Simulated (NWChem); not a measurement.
**Basis-set convergence for acetic acid (C2H4O2)**

SMILES: CC(=O)O
```xyz
8

C      1.3546     0.3530     0.0000
C     -0.0705    -0.1387     0.0000
O     -0.9505     0.8870     0.0000
O     -0.4212    -1.2915     0.0000
H      2.0395    -0.5027     0.0000
H      1.5337     0.9818    -0.8857
H      1.5337     0.9818     0.8857
H     -1.8381     0.4890     0.0000
```
Charge 0, spin multiplicity 1.

The numbers come from NWChem runs, not from measurements. The geometry was optimised at B3LYP/def2-SVP, a minimum by its harmonic frequencies. It is one conformer; others weren't searched.

Quantity: vertical ionisation energy at the level ΔMP2 (Δ: difference of total energies, the cation a doublet at the parent's geometry with its hole in an orbital of symmetry a' (Cs labels); it is the state that the SCF runs reached, from PBE0 orbitals for Hartree-Fock references, and need not be the lowest).

The correlated methods keep 4 core orbitals frozen. The Pople sets run with spherical d functions. The stability of the SCF solutions was not checked. Open-shell Hartree-Fock references start from PBE0 orbitals; any time given for them includes that run.

Relative cost: rough, from shared machines, SCF included, 3-21G = 1.

| basis | functions | vertical ionisation energy (eV) | relative cost |
|---|---|---|---|
| 3-21G | 44 | 10.36 | 1 |
| 6-31G* | 64 | ? | under 3 |
| pcseg-1 | 76 | ? | under 3 |
| cc-pVDZ | 76 | 10.76 | 3 |
| 6-31+G* | 80 | 11.09 | 3 |
| 6-311++G** | 116 | 11.09 | 8 |
| def2-SVPD | 118 | 11.22 | 7 |
| pcseg-2 | 176 | 11.25 | 30 |
| cc-pVTZ | 176 | ? | 40 |
| def2-TZVPD | 190 | 11.25 | 70 |

**Question.** Fill in the missing entries.

**Answer.** 
- 6-31G*, vertical ionisation energy (eV): 10.82
- pcseg-1, vertical ionisation energy (eV): 11.12
- cc-pVTZ, vertical ionisation energy (eV): 11.16
